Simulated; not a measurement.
**Structure relaxation of AlTe3**

The calculation used DFT PBE, scalar-relativistic, plane waves, PAW. Cutoff 420 eV, Γ-centred k mesh, Gaussian smearing, no spin polarisation in the final step.

AlTe3 was placed on the anti-Li3N structure type (P6/mmm, No. 191), with Al in place of N, Te in place of Li, at a guessed volume.

```yaml
crystal:
  lattice:
    - [5.06873, 0.00000, 0.00000]
    - [-2.53436, 4.38965, 0.00000]
    - [0.00000, 0.00000, 5.34952]
  atoms:
    - { symbol: Al, position: [0.00000, 0.00000, 0.00000] }
    - { symbol: Te, position: [0.00000, 0.00000, 0.50000] }
    - { symbol: Te, position: [0.33333, 0.66667, 0.00000] }
    - { symbol: Te, position: [0.66667, 0.33333, 0.00000] }
```

Cell and atoms relax at zero pressure; the relaxation can't lower the symmetry of the start. After a coarse first stage the cell is made exact in the group found at 0.06 Å.

Energies over the elements count from the elements' standard structures at the same level, with no empirical corrections.

Task: Which crystal results?

Result: It keeps P6/mmm (No. 191). The result has the Li3N structure. Conventional cell: a = 5.377 Å, c = 5.306 Å. Al is coordinated by 2 Te at 2.65 Å and 6 Te at 3.10 Å; around Te on Wyckoff site b (1 atom of the primitive cell) lie 2 Al at 2.65 Å; Te on Wyckoff site c (2 atoms of the primitive cell) has 3 Al at 3.10 Å and 3 Te at 3.10 Å.

```cif
data_structure
_symmetry_space_group_name_H-M 'P6/mmm'
_symmetry_Int_Tables_number 191
_cell_length_a 5.3768
_cell_length_b 5.3768
_cell_length_c 5.3062
_cell_angle_alpha 90.000
_cell_angle_beta 90.000
_cell_angle_gamma 120.000
_cell_volume 132.85
loop_
_atom_site_label
_atom_site_type_symbol
_atom_site_symmetry_multiplicity
_atom_site_Wyckoff_symbol
_atom_site_fract_x
_atom_site_fract_y
_atom_site_fract_z
_atom_site_occupancy
Al1 Al 1 a 0.00000 0.00000 0.00000 1
Te1 Te 1 b 0.00000 0.00000 0.50000 1
Te2 Te 2 c 0.33333 0.66667 0.00000 1
```

Task: What are its volume, energy, density and gap?

Result: The volume per atom is 33.21 Å³ and the density is 5.12 g/cm³. The energy over the elements is 0.31 eV/atom and the gap on the 12×12×10 mesh is 0 eV (a metal).

The final run used a 12×12×10 mesh on its 4-atom cell and 0.10 eV smearing. For metals, differences of a few meV/atom aren't resolved. Spin–orbit coupling is left out. Symmetry constrained the relaxation, so the result can be a saddle point.

Cost: 3 runs of about 1.6 core-minutes in all, on Arm Neoverse V2 (shared hosts).